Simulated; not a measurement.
C3H7N can be A, `C=CCN`, or B, `CC(C)=N`.

Program: an electronic-structure code. Geometries: PBE0-D4/def2-TZVP. ΔE: electronic, gas phase. CCSD(T)/CBS adds triple-zeta CCSD(T) − MP2 to the extrapolated MP2 energy (def2 sets, frozen cores). Functionals use def2-TZVPP. B3LYP here is the variant with VWN-RPA as its local correlation; programs differ in this. Each species was taken in one conformer, which may not be the lowest.

Question: Which is lower in electronic energy at CCSD(T)/CBS, and by how much? (Best estimate.)

Answer: The calculation gave: B, by 60.7 kJ/mol.

Question: Give E(B) − E(A) in kJ/mol with r2SCAN-D4, BLYP-D4, LDA (SPW92), PBE-D4, B3LYP, CCSD(T)/def2-SVP, B2PLYP. (Best estimate.)

Answer: The calculation gave: r2SCAN-D4 -70.1, BLYP-D4 -66.3, LDA (SPW92) -66.5, PBE-D4 -68.1, B3LYP -63.6, CCSD(T)/def2-SVP -72.4, B2PLYP -64.6. None reverses the order clearly.

Question: Does the order hold for the free energy at 298.15 K (harmonic terms from PBE0-D4)? (Estimate.)

Answer: Computed: Yes: G(B) − G(A) = -63.0 kJ/mol, for one conformer each.

Largest T1 diagnostic: 0.011.

At CCSD(T), def2-SVP lies −11.7 kJ/mol from the extrapolated value and def2-TZVPP −3.1 kJ/mol. Leaving LDA and LC-ωPBE aside and taking each functional with its dispersion term where it has one, the values, not all of them listed here, spread over 9.5 kJ/mol, from B97M-V to BHLYP-D4.

Wall times of runs on species here (11 atoms): BLYP-D4/def2-TZVPP single point (2 runs), 1.5 to 5.5 s each; BHLYP-D4/def2-TZVPP single point (2 runs), 2.3 to 7 s each; B97M-V/def2-TZVPP single point (2 runs), 6 to 18 s each; PBE0-D4/def2-TZVP vibrational analysis (2 runs), 86 s to 4.8 min each. They ran on 2 threads of Intel Xeon at 2.5 GHz (where recorded). Some hosts were shared, and the program was a development build.
